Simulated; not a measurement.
Breaking the B1–H2 bond in BH3 (SMILES B) (multiplicity 1 held, fragments rigid). Energies count from the point at 1.189 Å.
Geometry at that point (charge 0, multiplicity 1):
| atom | x (Å) | y (Å) | z (Å) |
|---|---|---|---|
| B | 0.0000 | 0.0000 | 0.0000 |
| H | -0.1273 | 1.1826 | -0.0014 |
| H | -0.9604 | -0.7015 | -0.0150 |
| H | 1.0877 | -0.4811 | 0.0164 |

R- and RO- levels are restricted; in cc, def2 and unpolarised 6-31G sets they are followed outwards from rest. Active spaces are followed from a long bond inwards. Levels need not reach the same state.

Correlated levels freeze the cores.

The values were computed with an electronic-structure code (Gaussian orbitals). Values without a source in brackets are computed.

R-PBE/cc-pVTZ gives 5.726 eV for the energy at R = 3.806 Å.

**Question.** Predict the shift from PBE, with its sign, for: R-r2SCAN/cc-pVTZ, R-B3LYP/cc-pVTZ, R-wB97X-V/cc-pVTZ, R-MP2/cc-pVTZ, R-CCSD(T)/cc-pVTZ, SC-NEVPT2 on CASSCF(2,2)/cc-pVTZ, FIC-MRCISD+Q on CASSCF(2,2)/cc-pVTZ.

**Answer.** R-r2SCAN/cc-pVTZ 0.362; R-B3LYP/cc-pVTZ 0.434; R-wB97X-V/cc-pVTZ 1.311; R-MP2/cc-pVTZ 0.678; R-CCSD(T)/cc-pVTZ -1.289; SC-NEVPT2 on CASSCF(2,2)/cc-pVTZ -1.113; FIC-MRCISD+Q on CASSCF(2,2)/cc-pVTZ -0.978 eV. 4 of 7 lie above PBE; the widest gap is to R-wB97X-V/cc-pVTZ. With the bond stretched this far, restricted CCSD(T) breaks down and falls below both multireference levels: its value is a failure of the method, not the bond's true energy.

Doubts at one or more of the structures used: a restricted determinant that unrestricted orbitals would lower (R-PBE/cc-pVTZ, R-r2SCAN/cc-pVTZ, R-B3LYP/cc-pVTZ, R-wB97X-V/cc-pVTZ, R-MP2/cc-pVTZ, R-CCSD(T)/cc-pVTZ); other coupled-cluster roots lie near (R-CCSD(T)/cc-pVTZ); T1 above 0.05 (R-CCSD(T)/cc-pVTZ).

The program is a first-principles code.
